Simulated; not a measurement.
## Nudged elastic band run: C4H5, charge +1

Input file:

```yaml
crystal:
  periodic: [false, false, false]
  atoms:
    - { symbol: C, position_ang: [-0.561988, 1.337107, -1.80946] }
    - { symbol: C, position_ang: [-0.060378, 0.79095, -0.836306] }
    - { symbol: C, position_ang: [0.508373, 0.198607, 0.254101] }
    - { symbol: C, position_ang: [-0.016931, -0.96794, 0.937808] }
    - { symbol: H, position_ang: [-1.005682, 1.81473, -2.66577] }
    - { symbol: H, position_ang: [0.777359, -1.737899, 0.958198] }
    - { symbol: H, position_ang: [1.432201, 0.647601, 0.631816] }
    - { symbol: H, position_ang: [-0.131884, -0.717572, 2.008648] }
    - { symbol: H, position_ang: [-0.941069, -1.365586, 0.520964] }
total_charge: 1
basis:
  gaussian: { orbitals: "6-31G*" }
hamiltonian:
  xc: pbe0
  dispersion: d4
neb:
  order_check: false
  images: 9
  f_tol: 0.05
  max_iterations: 60
  final_atoms:
    - { symbol: C, position_ang: [-0.04104598, 0.39191624, -1.82933225] }
    - { symbol: C, position_ang: [0.19707095, 0.29882218, -0.57538132] }
    - { symbol: C, position_ang: [0.4608254, 0.20664395, 0.76707834] }
    - { symbol: C, position_ang: [-0.3206802, -0.62359088, 1.52559462] }
    - { symbol: H, position_ang: [-0.73667313, 1.14100952, -2.21757366] }
    - { symbol: H, position_ang: [0.44630678, -0.27383053, -2.54699288] }
    - { symbol: H, position_ang: [1.27465452, 0.78667521, 1.19886921] }
    - { symbol: H, position_ang: [-0.14949597, -0.72925764, 2.5951346] }
    - { symbol: H, position_ang: [-1.13096138, -1.19839005, 1.08260236] }
  initial_path:
    images:
      - { positions_ang: [[-0.561988, 1.337107, -1.80946], [-0.060378, 0.79095, -0.836306], [0.508373, 0.198607, 0.254101], [-0.016931, -0.96794, 0.937808], [-1.005682, 1.81473, -2.66577], [0.777359, -1.737899, 0.958198], [1.432201, 0.647601, 0.631816], [-0.131884, -0.717572, 2.008648], [-0.941069, -1.365586, 0.520964]] }
      - { positions_ang: [[-0.52430517, 1.27339268, -1.80559863], [-0.03516568, 0.74262125, -0.8237118], [0.52618737, 0.15874769, 0.29085726], [-0.05178528, -0.93587007, 1.00415309], [-0.95500014, 1.73756901, -2.66947422], [0.73796333, -1.53422644, 0.62090723], [1.36204775, 0.67747846, 0.71564233], [-0.06264259, -0.8180753, 2.04382274], [-0.99729858, -1.30163928, 0.623401]] }
      - { positions_ang: [[-0.48662235, 1.20967836, -1.80173726], [-0.00995336, 0.6942925, -0.8111176], [0.54400174, 0.11888838, 0.32761352], [-0.08663955, -0.90380013, 1.07049818], [-0.90431828, 1.66040801, -2.67317845], [0.69856765, -1.33055387, 0.28361647], [1.2918945, 0.70735593, 0.79946867], [0.00659881, -0.91857861, 2.07899748], [-1.05352816, -1.23769257, 0.72583799]] }
      - { positions_ang: [[-0.44893952, 1.14596404, -1.79787589], [0.01525896, 0.64596375, -0.79852339], [0.56181611, 0.07902907, 0.36436978], [-0.12149383, -0.8717302, 1.13684326], [-0.85363642, 1.58324702, -2.67688267], [0.65917198, -1.12688131, -0.0536743], [1.22174124, 0.73723339, 0.883295], [0.07584022, -1.01908191, 2.11417222], [-1.10975773, -1.17374585, 0.82827499]] }
      - { positions_ang: [[-0.4112567, 1.08224972, -1.79401452], [0.04047128, 0.59763499, -0.78592919], [0.57963048, 0.03916976, 0.40112604], [-0.1563481, -0.83966026, 1.20318835], [-0.80295456, 1.50608602, -2.6805869], [0.6197763, -0.92320874, -0.39096506], [1.15158799, 0.76711086, 0.96712133], [0.14508163, -1.11958521, 2.14934696], [-1.16598731, -1.10979914, 0.93071199]] }
      - { positions_ang: [[-0.37357387, 1.0185354, -1.79015315], [0.0656836, 0.54930624, -0.77333499], [0.59744485, -0.00068955, 0.4378823], [-0.19120238, -0.80759033, 1.26953344], [-0.7522727, 1.42892503, -2.68429112], [0.58038063, -0.71953618, -0.72825583], [1.08143474, 0.79698832, 1.05094766], [0.21432303, -1.22008851, 2.1845217], [-1.22221689, -1.04585242, 1.03314899]] }
      - { positions_ang: [[-0.30706829, 0.89321157, -1.79798897], [0.09196107, 0.49920943, -0.73374426], [0.57012096, 0.04077715, 0.50372151], [-0.21709795, -0.77079044, 1.32074567], [-0.74915279, 1.37134193, -2.59094763], [0.55356586, -0.63039505, -1.09200324], [1.12007869, 0.7949257, 1.08053197], [0.14155923, -1.12192234, 2.26664428], [-1.20396579, -1.07635995, 1.04303966]] }
      - { positions_ang: [[-0.24056271, 0.76788774, -1.80582479], [0.11823854, 0.44911262, -0.69415352], [0.54279707, 0.08224385, 0.56956071], [-0.24299351, -0.73399055, 1.37195791], [-0.74603287, 1.31375883, -2.49760413], [0.52675109, -0.54125392, -1.45575065], [1.15872265, 0.79286308, 1.11011628], [0.06879543, -1.02375617, 2.34876686], [-1.18571468, -1.10686747, 1.05293033]] }
      - { positions_ang: [[-0.17405713, 0.64256391, -1.81366061], [0.14451601, 0.3990158, -0.65456279], [0.51547318, 0.12371055, 0.63539992], [-0.26888907, -0.69719066, 1.42317014], [-0.74291296, 1.25617573, -2.40426064], [0.49993632, -0.45211279, -1.81949806], [1.19736661, 0.79080045, 1.13970059], [-0.00396837, -0.92558999, 2.43088944], [-1.16746358, -1.137375, 1.06282101]] }
      - { positions_ang: [[-0.10755156, 0.51724007, -1.82149643], [0.17079348, 0.34891899, -0.61497206], [0.48814929, 0.16517725, 0.70123913], [-0.29478464, -0.66039077, 1.47438238], [-0.73979304, 1.19859263, -2.31091715], [0.47312155, -0.36297166, -2.18324547], [1.23601056, 0.78873783, 1.1692849], [-0.07673217, -0.82742382, 2.51301202], [-1.14921248, -1.16788253, 1.07271168]] }
      - { positions_ang: [[-0.04104598, 0.39191624, -1.82933225], [0.19707095, 0.29882218, -0.57538132], [0.4608254, 0.20664395, 0.76707834], [-0.3206802, -0.62359088, 1.52559462], [-0.73667313, 1.14100952, -2.21757366], [0.44630678, -0.27383053, -2.54699288], [1.27465452, 0.78667521, 1.19886921], [-0.14949597, -0.72925764, 2.5951346], [-1.13096138, -1.19839005, 1.08260236]] }
```

Command:

```bash
$ dft run input.yaml --threads 1 --pin off --max-ram 2048MiB --backend cpu --events-out ev --progress --plain --runs-dir out
```

Output, in part (warnings, iteration lines, the closing report on the highest movable image, with atoms numbered from 0):

```
NEB end point (image 0): max|allowed force component| = 1.920e-2 eV/Å (the criterion of neb.relax_end_points is 1.000e-2)
NEB end point (image 10): max|allowed force component| = 7.705e-3 eV/Å (the criterion of neb.relax_end_points is 1.000e-2)
NEB iter   1: max|band force component| = 4.076e0 eV/Å  barrier→ = 2.9952 eV  barrier← = 3.4957 eV  Δτ_max = 0.1939 Å  (278 SCF iters)
NEB iter   2: max|band force component| = 2.098e0 eV/Å  barrier→ = 2.2242 eV  barrier← = 2.7247 eV  Δτ_max = 0.1976 Å  (282 SCF iters)
NEB iter   3: max|band force component| = 2.281e0 eV/Å  barrier→ = 1.8982 eV  barrier← = 2.3987 eV  Δτ_max = 0.0993 Å  (267 SCF iters)
NEB iter   4: max|band force component| = 8.459e-1 eV/Å  barrier→ = 1.8517 eV  barrier← = 2.3522 eV  Δτ_max = 0.0967 Å  (252 SCF iters)
NEB iter   5: max|band force component| = 7.174e-1 eV/Å  barrier→ = 1.8324 eV  barrier← = 2.3329 eV  Δτ_max = 0.1581 Å  (250 SCF iters)
NEB iter   6: max|band force component| = 2.856e0 eV/Å  barrier→ = 1.8333 eV  barrier← = 2.3338 eV  Δτ_max = 0.0850 Å  (252 SCF iters)
NEB iter   7: max|band force component| = 5.434e-1 eV/Å  barrier→ = 1.8165 eV  barrier← = 2.3170 eV  Δτ_max = 0.0963 Å  (254 SCF iters)
NEB iter   8: max|band force component| = 9.901e-1 eV/Å  barrier→ = 1.8095 eV  barrier← = 2.3100 eV  Δτ_max = 0.0495 Å  (244 SCF iters)
NEB iter   9: max|band force component| = 5.503e-1 eV/Å  barrier→ = 1.8068 eV  barrier← = 2.3073 eV  Δτ_max = 0.0493 Å  (244 SCF iters)
NEB iter  10: max|band force component| = 5.862e-1 eV/Å  barrier→ = 1.8059 eV  barrier← = 2.3065 eV  Δτ_max = 0.0223 Å  (238 SCF iters)
NEB iter  11: max|band force component| = 3.273e-1 eV/Å  barrier→ = 1.8042 eV  barrier← = 2.3047 eV  CI = image 5  Δτ_max = 0.0489 Å  (239 SCF iters)
NEB iter  12: max|band force component| = 2.562e-1 eV/Å  barrier→ = 1.8183 eV  barrier← = 2.3188 eV  CI = image 5  Δτ_max = 0.0350 Å  (236 SCF iters)
NEB iter  13: max|band force component| = 5.632e-1 eV/Å  barrier→ = 1.8236 eV  barrier← = 2.3241 eV  CI = image 5  Δτ_max = 0.0176 Å  (238 SCF iters)
NEB iter  14: max|band force component| = 2.026e-1 eV/Å  barrier→ = 1.8234 eV  barrier← = 2.3239 eV  CI = image 5  Δτ_max = 0.0176 Å  (235 SCF iters)
NEB iter  15: max|band force component| = 1.327e-1 eV/Å  barrier→ = 1.8232 eV  barrier← = 2.3237 eV  CI = image 5  Δτ_max = 0.0088 Å  (213 SCF iters)
NEB iter  16: max|band force component| = 7.100e-2 eV/Å  barrier→ = 1.8232 eV  barrier← = 2.3237 eV  CI = image 5  Δτ_max = 0.0040 Å  (203 SCF iters)
NEB iter  17: max|band force component| = 2.373e-2 eV/Å  barrier→ = 1.8231 eV  barrier← = 2.3236 eV  CI = image 5  Δτ_max = 0.0000 Å  (430 SCF iters)
Total energy: -4211.56780249 eV, -154.7722620382 hartree
Atom 0 at    -0.395231     1.033111    -1.814653 Å, force    -0.000487     0.011026    -0.009543 eV/Å
Atom 1 at    -0.059859     0.624038    -0.716082 Å, force    -0.003138    -0.007489     0.006636 eV/Å
Atom 2 at     0.445360     0.112699     0.553670 Å, force     0.009545     0.014758    -0.026520 eV/Å
Atom 3 at    -0.233224    -0.814892     1.289597 Å, force    -0.007858    -0.015936     0.013017 eV/Å
Atom 4 at    -0.709230     1.385538    -2.780762 Å, force     0.003215    -0.005428     0.009459 eV/Å
Atom 5 at     0.568247    -0.497029    -0.612788 Å, force    -0.002305    -0.000298     0.005079 eV/Å
Atom 6 at     1.386328     0.547261     0.887991 Å, force    -0.000996    -0.000749     0.003092 eV/Å
Atom 7 at     0.145823    -1.111302     2.263797 Å, force    -0.002263     0.002166    -0.001286 eV/Å
Atom 8 at    -1.148215    -1.279427     0.929230 Å, force     0.004287     0.001949     0.000066 eV/Å
Dipole moment:     0.068259    -0.247605    -0.068426 e Å
```

The run converged. A vibrational analysis at the climbing image gives one clearly imaginary mode, 751i cm⁻¹: a first-order saddle point. The orbitals stay closed-shell, which can raise the energy where a bond breaks towards radicals; this wasn't checked here. Limits of this set-up: the dipole of an ion depends on the origin.

Final band (atoms are numbered from 1 in the order of the input):

```csv
image,path coordinate (Å),energy (kcal/mol),C4–H6 (Å),C1–H6 (Å)
0,0.00,0.0,1.11,4.35
1,0.57,0.3,1.11,4.09
2,1.13,2.5,1.12,3.68
3,1.70,15.7,1.26,3.19
4,2.27,32.1,1.74,2.73
5,2.84,42.0,2.09,2.17
6,3.37,32.3,2.54,1.82
7,3.90,16.1,2.95,1.31
8,4.44,-1.7,3.41,1.11
9,4.97,-9.9,3.85,1.10
10,5.50,-11.5,4.16,1.09
```

Time of the run: 5.5 min on 1 thread of Arm Neoverse V1, with other jobs on the host, peak memory 0.13 GiB.
